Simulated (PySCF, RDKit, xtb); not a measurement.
# SiPH3O−: from the formula to a structure, part 2 of 2

Only the formula SiPH3O− is given (charge -1, odd number of electrons). Aim: find the structure of lowest free energy at 298.15 K, then its properties.

xtb, the unnamed code and PySCF; isolated molecules.

## 6. Ranking at B3LYP-D3(BJ)/def2-SVPD

```
label     spin  r2SCAN-D4/def2-SVPD (kcal/mol)  B3LYP-D3(BJ)/def2-SVPD, relaxed (kcal/mol)     time
c552b  doublet                             0.0                                         0.0  2.3 min
c665a  doublet                             2.3                                         2.7     98 s
c665b  doublet                             3.7                                         3.9  1.9 min
c005b  doublet                             8.5                                         7.9     74 s
```

c552b: Bond lengths: O1–Si3 1.592 Å, P2–Si3 2.326 Å, Si3–H4 1.525 Å, Si3–H5 1.524 Å, P2–H6 1.437 Å. Angles: O1–Si3–P2 112.5°, O1–Si3–H4 117.6°, O1–Si3–H5 117.1°, P2–Si3–H4 103.4°, P2–Si3–H5 101.4°, Si3–P2–H6 93.2°, H4–Si3–H5 102.7°.

c665a: Bond lengths: O1–Si3 1.595 Å, P2–Si3 2.370 Å, Si3–H4 1.544 Å, P2–H5 1.435 Å, P2–H6 1.433 Å. Angles: O1–Si3–P2 113.7°, O1–Si3–H4 115.6°, P2–Si3–H4 97.7°, Si3–P2–H5 95.8°, Si3–P2–H6 97.5°, H5–P2–H6 93.0°.

c665b: Bond lengths: O1–Si3 1.595 Å, P2–Si3 2.366 Å, Si3–H4 1.538 Å, P2–H5 1.438 Å, P2–H6 1.435 Å. Angles: O1–Si3–P2 113.1°, O1–Si3–H4 114.9°, P2–Si3–H4 103.7°, Si3–P2–H5 98.5°, Si3–P2–H6 95.1°, H5–P2–H6 92.6°.

c005b: Bond lengths: O1–P2 1.579 Å, P2–Si3 2.316 Å, Si3–H4 1.515 Å, Si3–H5 1.515 Å, Si3–H6 1.515 Å. Angles: O1–P2–Si3 104.8°, P2–Si3–H4 111.4°, P2–Si3–H5 116.5°, P2–Si3–H6 116.5°, H4–Si3–H5 104.1°, H4–Si3–H6 104.1°, H5–Si3–H6 102.7°.

## 7. Are they minima? Harmonic frequencies

The lowest few go on as finalists (c005b drops out). In this search the thermal terms come from GFN2-xTB at its own nearest minimum. The first, c552b:

File start.xyz:

```xyz
6
c552b
O      1.892326    -1.362814     0.224728
P      2.545652     1.823890     0.669076
Si     1.324159     0.056286    -0.220883
H     -0.114238     0.393325     0.158424
H      1.362729     0.383061    -1.708768
H      2.185679     1.497246     2.021353
```

On the command line:

```console
xtb start.xyz --gfn 2 --ohess tight --chrg -1 --uhf 1
```

The program printed, cut to the lines that bear on the results:

```text
[...]
         ::                     SUMMARY                     ::
         :::::::::::::::::::::::::::::::::::::::::::::::::::::
         :: total energy             -10.076169053147 Eh    ::
         :: gradient norm              0.000075434593 Eh/a0 ::
         :: HOMO-LUMO gap              4.376885072026 eV    ::
         ::.................................................::
         :: SCC energy               -10.135707594598 Eh    ::
         :: -> isotropic ES            0.150232715981 Eh    ::
         :: -> anisotropic ES          0.003261347469 Eh    ::
         :: -> anisotropic XC         -0.007458746368 Eh    ::
         :: -> dispersion             -0.004281024587 Eh    ::
         :: repulsion energy           0.059538541452 Eh    ::
         :: add. restraining           0.000000000000 Eh    ::
         :: total charge              -1.000000000000 e     ::
         :::::::::::::::::::::::::::::::::::::::::::::::::::::
[...]
          | TOTAL ENERGY              -10.076169053146 Eh   |
          | TOTAL ENTHALPY            -10.043602413242 Eh   |
          | TOTAL FREE ENERGY         -10.078177123708 Eh   |
          | GRADIENT NORM               0.000075517271 Eh/α |
[...]
```

## 8. Thermal terms of the finalists

As xtb prints them, at 298.15 K, with its own treatment of low modes:

```csv
label,SMILES,spin,lowest mode (cm⁻¹),zero-point (kcal/mol),G − E (kcal/mol)
c552b,[O-][SiH2][PH],doublet,50,16.6,-1.3
c665a,[O-][SiH]P,doublet,88,17.4,-0.3
c665b,[O-][SiH]P,doublet,74,17.3,-0.3
```

## 9. Last filter: a higher level

Each finalist gets a single point at CCSD(T)/def2-SVPD + MP2/def2-TZVPPD - MP2/def2-SVPD.

c552b, CCSD(T)/def2-SVPD:

File run.py:

```python
from pyscf import gto, scf, cc

system = gto.Mole()
system.atom = '''
O    1.892326  -1.362814   0.224728
P    2.545652   1.823890   0.669076
Si   1.324159   0.056286  -0.220883
H   -0.114238   0.393325   0.158424
H    1.362729   0.383061  -1.708768
H    2.185679   1.497246   2.021353
'''
system.basis = 'def2-svpd'
system.charge = -1
system.verbose = 3
system.spin = 1
system.max_memory = 3720
system.build()

calc0 = scf.UHF(system)
calc0.conv_tol = 1e-09
calc0.max_cycle = 100
calc0.kernel()
if not calc0.converged:
    calc0 = calc0.newton().run(calc0.mo_coeff, calc0.mo_occ)
for _ in range(3):
    mo, _, stable, _ = calc0.stability(return_status=True)
    if stable:
        break
    calc0.kernel(calc0.make_rdm1(mo, calc0.mo_occ))

mycc = cc.CCSD(calc0, frozen=11)
mycc.kernel()
e_t = mycc.ccsd_t()
e_final = mycc.e_tot + e_t
print('E(%s) = %.9f' % ('CCSD(T)', e_final))
```

On the command line:

```console
OMP_NUM_THREADS=2 python run.py
```

The program printed:

```text
WARN: HOMO -0.188407432586429 >= LUMO -0.188407432586429

converged SCF energy = -706.055372533248  <S^2> = 0.76646505  2S+1 = 2.0163978
<class 'pyscf.scf.uhf.UHF'> wavefunction is stable in the internal stability analysis
E(UCCSD) = -706.515026151013  E_corr = -0.4596536177649543
UCCSD(T) correction = -0.0167354080502575
E(CCSD(T)) = -706.531761559
```

It took 93 s on 2 threads of Intel Xeon Platinum 8259CL at 2.50GHz (Skylake/Cascade Lake), shared host; peak memory 2.2 GiB.

## 10. c552b at MP2/def2-TZVPPD

File input.py:

```python
from pyscf import gto, scf, mp

system = gto.M(
    atom=[
    ('O', (1.892326, -1.362814, 0.224728)),
    ('P', (2.545652, 1.823890, 0.669076)),
    ('Si', (1.324159, 0.056286, -0.220883)),
    ('H', (-0.114238, 0.393325, 0.158424)),
    ('H', (1.362729, 0.383061, -1.708768)),
    ('H', (2.185679, 1.497246, 2.021353)),
],
    max_memory=3720,
    charge=-1,
    verbose=3,
    spin=1,
    basis='def2-tzvppd',
)

mf = scf.UHF(system)
mf.max_cycle = 100
mf.conv_tol = 1e-09
mf.kernel()
if not mf.converged:
    mf = mf.newton().run(mf.mo_coeff, mf.mo_occ)
for _ in range(3):
    mo, _, stable, _ = mf.stability(return_status=True)
    if stable:
        break
    mf.kernel(mf.make_rdm1(mo, mf.mo_occ))

pt = mp.MP2(mf, frozen=11).run()
energy = pt.e_tot
print(f'total energy: {energy:.8f} hartree')
```

On the command line:

```console
OMP_NUM_THREADS=2 python input.py
```

The program printed:

```text
WARN: HOMO -0.188493178000556 >= LUMO -0.188493178000556

converged SCF energy = -706.367375174987  <S^2> = 0.76911642  2S+1 = 2.0190259
<class 'pyscf.scf.uhf.UHF'> wavefunction is stable in the internal stability analysis
E(UMP2) = -706.883131727948  E_corr = -0.515756552961462
E(SCS-UMP2) = -706.883270480922  E_corr = -0.51589530593512
total energy: -706.88313173 hartree
```

It took 92 s on 2 threads of Intel Xeon Platinum 8259CL at 2.50GHz (Skylake/Cascade Lake), shared host; peak memory 2.4 GiB.

## 11. c665a at CCSD(T)/def2-SVPD

File calc.py:

```python
from pyscf import gto, scf, cc

mol = gto.Mole()
mol.atom = '''
O      2.108575    -0.372656    -1.986546
P      2.109395     0.633937     1.205338
Si     1.089327     0.159127    -0.880607
H      0.056276    -0.871562    -0.375883
H      0.951006     1.237782     1.800420
H      2.680743     1.898802     0.850162
'''
mol.verbose = 3
mol.basis = 'def2-svpd'
mol.spin = 1
mol.charge = -1
mol.max_memory = 3720
mol.build()

mf = scf.UHF(mol)
mf.conv_tol = 1e-09
mf.max_cycle = 100
mf.kernel()
if not mf.converged:
    mf = mf.newton().run(mf.mo_coeff, mf.mo_occ)
for _ in range(3):
    mo, _, stable, _ = mf.stability(return_status=True)
    if stable:
        break
    mf.kernel(mf.make_rdm1(mo, mf.mo_occ))

mycc = cc.CCSD(mf, frozen=11)
mycc.kernel()
e_t = mycc.ccsd_t()
e_tot = mycc.e_tot + e_t
print('E = %.10f Eh' % e_tot)
```

On the command line:

```console
OMP_NUM_THREADS=2 python calc.py
```

The program printed:

```text
WARN: HOMO -0.102857725921559 >= LUMO -0.102857725921559

converged SCF energy = -706.03885867662  <S^2> = 0.76658025  2S+1 = 2.0165121
<class 'pyscf.scf.uhf.UHF'> wavefunction is stable in the internal stability analysis
E(UCCSD) = -706.5063454287772  E_corr = -0.4674867521575818
UCCSD(T) correction = -0.0185446193351446
E = -706.5248900481 Eh
```

Run time: 89 s. Hardware: 2 threads of Intel Xeon Platinum 8259CL at 2.50GHz (Skylake/Cascade Lake), shared host; peak memory 2.2 GiB.

## 12. Putting it together

Energies in kcal/mol from c552b; G adds the thermal terms to the CCSD(T)/def2-SVPD + MP2/def2-TZVPPD - MP2/def2-SVPD energy. The columns left of the relaxed level are at the tight-binding geometries.

| label | SMILES | spin | GFN2-xTB | HF/STO-3G | r2SCAN-D4/def2-SVPD | B3LYP-D3(BJ)/def2-SVPD | HF/def2-SVPD | MP2/def2-SVPD | CCSD(T)/def2-SVPD + MP2/def2-TZVPPD - MP2/def2-SVPD | G | share at equilibrium | T1 |
| --- | --- | --- | --- | --- | --- | --- | --- | --- | --- | --- | --- | --- |
| c552b | [O-][SiH2][PH] | doublet | 0.0 | 0.0 | 0.0 | 0.0 | 0.0 | 0.0 | 0.0 | 0.0 | 100.0 % | 0.022 |
| c665a | [O-][SiH]P | doublet | 9.7 | -8.6 | 2.3 | 2.7 | 10.4 | 4.2 | 4.5 | 5.5 | < 0.1 % | 0.023 |
| c665b | [O-][SiH]P | doublet | 11.6 | -5.6 | 3.7 | 3.9 | 11.1 | 5.2 | 5.5 | 6.4 | < 0.1 % | 0.023 |

Lowest found: c552b, `[O-][SiH2][PH]`, a doublet. Bond lengths: O1–Si3 1.592 Å, P2–Si3 2.326 Å, Si3–H4 1.525 Å, Si3–H5 1.524 Å, P2–H6 1.437 Å. Angles: O1–Si3–P2 112.5°, O1–Si3–H4 117.6°, O1–Si3–H5 117.1°, P2–Si3–H4 103.4°, P2–Si3–H5 101.4°, Si3–P2–H6 93.2°, H4–Si3–H5 102.7°.

```xyz
6

O     1.8923   -1.3628    0.2247
P     2.5457    1.8239    0.6691
Si    1.3242    0.0563   -0.2209
H    -0.1142    0.3933    0.1584
H     1.3627    0.3831   -1.7088
H     2.1857    1.4972    2.0214
```

## 13. Density, orbitals and dipole (PBE0/def2-TZVPD)

File job.py:

```python
import pyscf.grad
from pyscf import gto, dft

molecule = gto.Mole()
molecule.atom = '''
O    1.892326  -1.362814   0.224728
P    2.545652   1.823890   0.669076
Si   1.324159   0.056286  -0.220883
H   -0.114238   0.393325   0.158424
H    1.362729   0.383061  -1.708768
H    2.185679   1.497246   2.021353
'''
molecule.verbose = 3
molecule.spin = 1
molecule.basis = 'def2-tzvpd'
molecule.charge = -1
molecule.max_memory = 3720
molecule.build()

mf = dft.UKS(molecule)
mf.xc = 'pbe0'
mf = mf.density_fit(auxbasis='def2-universal-jkfit')
mf.conv_tol = 1e-09
mf.max_cycle = 100
mf.grids.level = 3
mf.kernel()
if not mf.converged:
    mf = mf.newton().run(mf.mo_coeff, mf.mo_occ)
for _ in range(3):
    mo, _, stable, _ = mf.stability(return_status=True)
    if stable:
        break
    mf.kernel(mf.make_rdm1(mo, mf.mo_occ))

etot = mf.e_tot
print(f'total energy: {etot:.8f} hartree')
grad = mf.Gradients().kernel()
dip = mf.dip_moment()
pop, q = mf.mulliken_pop()
```

On the command line:

```console
OMP_NUM_THREADS=2 python job.py
```

The program printed:

```text
WARN: HOMO -0.221282585011764 >= LUMO -0.221282585011764

converged SCF energy = -707.636511683072  <S^2> = 0.75716315  2S+1 = 2.0071504
<class 'pyscf.df.df_jk.DFUKS'> wavefunction is stable in the internal stability analysis
total energy: -707.63651168 hartree
--------------- DFUKS gradients ---------------
         x                y                z
0 O     0.0089579914    -0.0219337991     0.0068355110
1 P     0.0027431194     0.0027209832    -0.0016661872
2 Si    -0.0095014621     0.0198442581    -0.0074559577
3 H    -0.0014244724    -0.0001128873     0.0002879081
4 H    -0.0000300620    -0.0000942962    -0.0014251333
5 H    -0.0007188732    -0.0003942833     0.0034072264
----------------------------------------------

WARN: System has nonzero charge -1; the dipole moment is origin-dependent.
Location of origin: [0. 0. 0.]

Dipole moment(X, Y, Z, Debye): -9.45859,  0.91623, -0.88181
 ** Mulliken pop       alpha | beta **
pop of  0 O 1s        0.39654 | 0.39654
pop of  0 O 2s        0.58883 | 0.58886
pop of  0 O 3s        0.29861 | 0.29769
pop of  0 O 4s        0.46374 | 0.46276
pop of  0 O 5s        0.17071 | 0.17170
pop of  0 O 6s        0.01875 | 0.01380
pop of  0 O 2px       0.31386 | 0.30828
pop of  0 O 2py       0.30153 | 0.28289
pop of  0 O 2pz       0.31532 | 0.31308
pop of  0 O 3px       0.32359 | 0.31881
pop of  0 O 3py       0.30785 | 0.29227
pop of  0 O 3pz       0.32537 | 0.32356
pop of  0 O 4px       0.18090 | 0.18015
pop of  0 O 4py       0.11506 | 0.11459
pop of  0 O 4pz       0.18497 | 0.18459
pop of  0 O 5px       0.02341 | 0.02464
pop of  0 O 5py       0.00441 | 0.00562
pop of  0 O 5pz       0.02437 | 0.02477
pop of  0 O 3dxy      0.00015 | 0.00015
pop of  0 O 3dyz      0.00013 | 0.00013
pop of  0 O 3dz^2     0.00007 | 0.00007
pop of  0 O 3dxz      0.00003 | 0.00003
pop of  0 O 3dx2-y2    0.00016 | 0.00015
pop of  0 O 4dxy      0.00184 | 0.00186
pop of  0 O 4dyz      0.00178 | 0.00178
pop of  0 O 4dz^2     0.00083 | 0.00083
pop of  0 O 4dxz      0.00045 | 0.00045
[... 114 lines of this table left out ...]
pop of  4 H 3px       0.00155 | 0.00229
pop of  4 H 3py       0.00210 | 0.00187
pop of  4 H 3pz       0.00755 | 0.00816
pop of  5 H 1s        0.11595 | 0.12043
pop of  5 H 2s        0.24753 | 0.26543
pop of  5 H 3s        0.04199 | 0.06710
pop of  5 H 2px       0.00249 | 0.00116
pop of  5 H 2py       0.00232 | 0.00134
pop of  5 H 2pz       0.00386 | 0.00392
pop of  5 H 3px       0.01229 | 0.00899
pop of  5 H 3py       0.01116 | 0.01008
pop of  5 H 3pz      -0.00222 | 0.00085
In total            21.00000 | 20.00000
 ** Mulliken atomic charges   ( Nelec_alpha | Nelec_beta ) **
charge of  0O =     -0.68429  (     4.36848      4.31582 )
charge of  1P =     -0.36044  (     8.18901      7.17143 )
charge of  2Si =      0.11934  (     6.92916      6.95150 )
charge of  3H =     -0.07499  (     0.53787      0.53712 )
charge of  4H =     -0.08494  (     0.54009      0.54485 )
charge of  5H =      0.08533  (     0.43539      0.47928 )
```

It took 99 s on 2 threads of Intel Xeon Platinum 8259CL at 2.50GHz (Skylake/Cascade Lake), shared host; peak memory 1.4 GiB.

## 14. Electronic excitations (TD-PBE0/def2-SVPD)

Edit start.xyz of step 7 so:

```diff
@@ -1,3 +1,3 @@
 6
-c552b
+H3OPSi
 O      1.892326    -1.362814     0.224728
```

File job.py:

```python
from pyscf import gto, dft, tdscf

mol = gto.M(
    atom='start.xyz',
    verbose=3,
    max_memory=3720,
    charge=-1,
    basis='def2-svpd',
    spin=1,
)

mf = dft.UKS(mol)
mf.xc = 'pbe0'
mf = mf.density_fit(auxbasis='def2-universal-jkfit')
mf.max_cycle = 100
mf.grids.level = 2
mf.kernel()
if not mf.converged:
    mf = mf.newton().run(mf.mo_coeff, mf.mo_occ)

e_tot = mf.e_tot
print('E = %.10f Eh' % e_tot)

td = mf.TDA()
td.nstates = 5
td.kernel()
td.analyze()
roots = td.e * 27.211386
osc = td.oscillator_strength()
print('state   eV      nm      f')
for i, (w, f) in enumerate(zip(roots, osc), 1):
    print('%3d %9.4f %8.1f %9.5f' % (i, w, 1239.842 / w, f))
```

On the command line:

```console
OMP_NUM_THREADS=2 python job.py
```

The program printed:

```text
WARN: HOMO -0.221466438467912 >= LUMO -0.221466438467912

converged SCF energy = -707.328826635894  <S^2> = 0.75611344  2S+1 = 2.0061041
E = -707.3288266359 Eh
Excitation energies (eV)
[1.27774652 1.98096306 2.96334182 4.00297879 4.12487871]

** Excitation energies and oscillator strengths **
state   eV      nm      f
  1    1.2777    970.3   0.00332
  2    1.9810    625.9   0.00055
  3    2.9633    418.4   0.01100
  4    4.0030    309.7   0.00374
  5    4.1249    300.6   0.01819
```

It took 51 s on 2 threads of Intel Xeon Platinum 8259CL at 2.50GHz (Skylake/Cascade Lake), shared host; peak memory 0.44 GiB.

The roots found:

```csv
excited state,energy (eV),strength
1,1.278,0.0033
2,1.981,0.0006
3,2.963,0.0110
4,4.003,0.0037
5,4.125,0.0182
```

## 15. One electron fewer at the same geometry (PBE0/def2-TZVPD)

File input.py:

```python
from pyscf import gto, dft

molecule = gto.Mole()
molecule.atom = '''
O    1.892326  -1.362814   0.224728
P    2.545652   1.823890   0.669076
Si   1.324159   0.056286  -0.220883
H   -0.114238   0.393325   0.158424
H    1.362729   0.383061  -1.708768
H    2.185679   1.497246   2.021353
'''
molecule.charge = 0
molecule.verbose = 3
molecule.max_memory = 3720
molecule.basis = 'def2-tzvpd'
molecule.spin = 0
molecule.build()

ks = dft.RKS(molecule)
ks.xc = 'pbe0'
ks = ks.density_fit(auxbasis='def2-universal-jkfit')
ks.max_cycle = 100
ks.conv_tol = 1e-09
ks.grids.level = 3
ks.kernel()
if not ks.converged:
    ks = ks.newton().run(ks.mo_coeff, ks.mo_occ)

energy = ks.e_tot
print('E = %.10f Eh' % energy)
```

On the command line:

```console
OMP_NUM_THREADS=2 python input.py
```

The program printed:

```text
converged SCF energy = -707.48419074817
E = -707.4841907482 Eh
```

It took 11 s on 2 threads of Intel Xeon Platinum 8259CL at 2.50GHz (Skylake/Cascade Lake), shared host; peak memory 0.56 GiB.

## 16. The quartet at the same geometry (PBE0/def2-TZVPD)

File geometry.xyz:

```xyz
6

O      1.892326    -1.362814     0.224728
P      2.545652     1.823890     0.669076
Si     1.324159     0.056286    -0.220883
H     -0.114238     0.393325     0.158424
H      1.362729     0.383061    -1.708768
H      2.185679     1.497246     2.021353
```

File input.py:

```python
from pyscf import gto, dft

system = gto.M(
    atom='geometry.xyz',
    verbose=3,
    max_memory=3720,
    basis='def2-tzvpd',
    charge=-1,
    spin=3,
)

ks = dft.UKS(system)
ks.xc = 'pbe0'
ks = ks.density_fit(auxbasis='def2-universal-jkfit')
ks.grids.level = 3
ks.conv_tol = 1e-09
ks.max_cycle = 100
ks.kernel()
if not ks.converged:
    ks = ks.newton().run(ks.mo_coeff, ks.mo_occ)
for _ in range(3):
    mo, _, stable, _ = ks.stability(return_status=True)
    if stable:
        break
    ks.kernel(ks.make_rdm1(mo, ks.mo_occ))

etot = ks.e_tot
print('E(%s) = %.9f' % ('PBE0', etot))
```

On the command line:

```console
OMP_NUM_THREADS=2 python input.py
```

The program printed:

```text
WARN: HOMO -0.0292678526602366 >= LUMO -0.281748977665281

WARN: HOMO 0.157080809441957 >= LUMO 0.123566230045505

WARN: HOMO 0.106836075285775 >= LUMO -0.0119815085893791

WARN: HOMO 0.0804930084955143 >= LUMO -0.049802985424018

WARN: HOMO 0.1037077747153 >= LUMO -0.00496919542055088

WARN: HOMO 0.0999703950172288 >= LUMO -0.0111059202980684

WARN: HOMO 0.0901996665779379 >= LUMO -0.0145962970934193

WARN: HOMO 0.0866521886872818 >= LUMO -0.0171362914469881

WARN: HOMO 0.0844502859913021 >= LUMO -0.02034975847954

WARN: HOMO 0.0822449654096999 >= LUMO -0.023230135875913

WARN: HOMO 0.0810918771835105 >= LUMO -0.0255057194975308

WARN: HOMO 0.0815102694079926 >= LUMO -0.0262469032049211

WARN: HOMO 0.0807963153643882 >= LUMO -0.0280495696564103

WARN: HOMO 0.0813816066091775 >= LUMO -0.0280594215177743

WARN: HOMO 0.0811969916813027 >= LUMO -0.0284126647624419

WARN: HOMO 0.0811486601759697 >= LUMO -0.0286029325949144

WARN: HOMO 0.0812037528720282 >= LUMO -0.028570190204583

WARN: HOMO 0.0811687554959661 >= LUMO -0.0286320971445022

WARN: HOMO 0.0811668152021809 >= LUMO -0.028648012520307

WARN: HOMO 0.0811761008826721 >= LUMO -0.0286320260632138

WARN: HOMO 0.0811794196317024 >= LUMO -0.0286352088146273

WARN: HOMO 0.0811809328985404 >= LUMO -0.0286249666544975

WARN: HOMO 0.0811814810707787 >= LUMO -0.0286270230345522

WARN: HOMO 0.081182017995225 >= LUMO -0.0286238577422608

converged SCF energy = -707.478723628917  <S^2> = 3.771825  2S+1 = 4.0108977
<class 'pyscf.df.df_jk.DFUKS'> wavefunction is stable in the internal stability analysis
E(PBE0) = -707.478723629
```

Wall time 75 s (2 threads of Intel Xeon Platinum 8259CL at 2.50GHz (Skylake/Cascade Lake), shared host); peak memory 0.65 GiB.

## 17. Stability of the SCF solution (PBE0/def2-SVP)

File input.xyz:

```xyz
6
H3OPSi
O      1.892326    -1.362814     0.224728
P      2.545652     1.823890     0.669076
Si     1.324159     0.056286    -0.220883
H     -0.114238     0.393325     0.158424
H      1.362729     0.383061    -1.708768
H      2.185679     1.497246     2.021353
```

File job.py:

```python
from pyscf import gto, dft

molecule = gto.Mole()
molecule.atom = 'input.xyz'
molecule.spin = 1
molecule.max_memory = 3720
molecule.verbose = 3
molecule.charge = -1
molecule.basis = 'def2-svp'
molecule.build()

mf = dft.UKS(molecule)
mf.xc = 'pbe0'
mf = mf.density_fit(auxbasis='def2-universal-jkfit')
mf.max_cycle = 100
mf.grids.level = 3
mf.kernel()
if not mf.converged:
    mf = mf.newton().run(mf.mo_coeff, mf.mo_occ)

e_final = mf.e_tot
print(f'total energy: {e_final:.8f} hartree')
mo_i, mo_e, stable_i, stable_e = mf.stability(internal=True, external=True, return_status=True)
print('stable: internal', stable_i, 'external', stable_e)
```

On the command line:

```console
OMP_NUM_THREADS=2 python job.py
```

The program printed:

```text
WARN: HOMO -0.220550744906703 >= LUMO -0.220550744906703

converged SCF energy = -707.300317669848  <S^2> = 0.75508572  2S+1 = 2.0050793
total energy: -707.30031767 hartree
<class 'pyscf.df.df_jk.DFUKS'> wavefunction is stable in the internal stability analysis
<class 'pyscf.df.df_jk.DFUKS'> wavefunction is stable in the real -> complex stability analysis
<class 'pyscf.df.df_jk.DFUKS'> wavefunction has an UHF/UKS -> GHF/GKS instability
stable: internal True external False
```

Run time: 33 s. Hardware: 2 threads of Intel Xeon Platinum 8259CL at 2.50GHz (Skylake/Cascade Lake), shared host; peak memory 0.45 GiB.

The stability test raises a flag; for an open shell a flag towards a general spinor solution can be the free rotation of the spin.

## 18. Summary of results

This closing draws on all 2 parts.

| quantity | value |
| --- | --- |
| lowest structure found | [O-][SiH2][PH], doublet |
| next finalist | [O-][SiH]P, doublet, 5.5 kcal/mol higher in G |
| share at equilibrium, among the finalists | 100.0 % |
| funnel | 42 starts, 22 minima at GFN2-xTB from these starts, 7 screening runs, 4 relaxed, 3 ranked |
| lowest excitation (TD-PBE0/def2-SVPD) | 1.28 eV (f = 0.003) |
| strongest of the states computed, same level | 4.12 eV (f = 0.018) |

What this shows: The lowest structure found is `[O-][SiH2][PH]`. The margin of 5.5 kcal/mol over the next finalist is beyond the usual error of the last level; it says nothing of structures that weren't ranked. GFN2-xTB, r2SCAN-D4/def2-SVPD, B3LYP-D3(BJ)/def2-SVPD, HF/def2-SVPD and MP2/def2-SVPD already put its bonding pattern lowest among the structures in one piece; HF/STO-3G favours the doublet [O-][P][SiH3] (c005b, not a finalist). In an anion, excitations above the detachment energy lie in the continuum and hang on the basis, so they needn't be bound states. The stability test raises a flag; for an open shell a flag towards a general spinor solution can be the free rotation of the spin. Lowest found is not proven lowest: the search is finite, and each finalist counts with one conformer. Patterns outside the rules of the enumeration were met only by chance.
